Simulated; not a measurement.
System: C$_{2}$H$_{3}$O, charge 0, doublet. C2H3O (SMILES [CH]1CO1, doublet).
B3LYP-D3(BJ)/def2-TZVP minimum from the program:
```
C
H 1 1.0841
H 1 1.0855 2 116.13
C 1 1.4453 2 119.59 3 -161.77
O 4 1.3627 1 63.15 2 -100.82
H 4 1.0856 5 122.06 1 125.52
```
Charge 0, spin multiplicity 2.

Property: enthalpy of formation at 298 K (by atomisation, with harmonic B3LYP-D3(BJ) thermal terms and the atoms' measured values of the G2/97 table; no spin-orbit terms), in kcal/mol. Radicals and triplets start from unrestricted determinants; spin-orbit coupling is neglected. Correlated methods leave the cores frozen. Rows without X2C or -DK are non-relativistic. CBS(X,Y): correlation extrapolated as X^-3, Hartree-Fock from the larger set (Q,5: extrapolated as (X+1)exp(-9√X)). A bracket is a step between two methods taken in the basis named. '+ core + X2C': CCSD(T) terms for core correlation (cc-pwCVTZ) and scalar relativity (cc-pVTZ-DK). Where a partner has so few electrons that a lower coupled-cluster level is exact, that level stands in.

```
level                                                                     program  enthalpy of formation at 298 K (kcal/mol)  difference against the last row
------------------------------------------------------------------------  -------  -----------------------------------------  -------------------------------
MP2/cc-pVTZ                                                               unnamed                                       42.8                              4.3
MP2/CBS(cc-pVQZ,cc-pV5Z)                                                  unnamed                                       26.4                            -12.1
CCSD/aug-cc-pVTZ                                                          unnamed                                       63.6                             25.1
CCSD/aug-cc-pVQZ                                                          unnamed                                       56.9                             18.4
CCSD(T)/aug-cc-pVTZ                                                       unnamed                                       52.8                             14.3
CCSD(T)/aug-cc-pVQZ                                                       unnamed                                       45.5                              7.0
CCSD(T)/cc-pV5Z                                                           unnamed                                       44.0                              5.5
CCSDT(Q)/cc-pVDZ                                                          unnamed                                       86.3                             47.8
CCSD(T)/CBS(cc-pVQZ,cc-pV5Z) + [CCSDT(Q) - CCSD(T)]/cc-pVDZ + core + X2C  unnamed                                       38.5                              0.0
```
